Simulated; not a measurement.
Energy of bcc Zr (high-temperature phase) less that of hcp Zr, by level of theory

No measured value is used here.

Question: Put these levels in order of the energy of bcc Zr (high-temperature phase) less that of hcp Zr that they give for Zr, smallest first: LDA, PBE, PBEsol, r²SCAN.

Answer: LDA (45 meV/atom), PBEsol (65 meV/atom), PBE (84 meV/atom), r²SCAN (118 meV/atom)

PBEsol, PBE, LDA, r²SCAN: symmetry holds this phase in the static calculation, where it need not be a minimum. Each level is taken at its own relaxed cell. The program's density-functional and Hartree–Fock values are scalar-relativistic unless marked +SOC, with PAW data made under PBE.
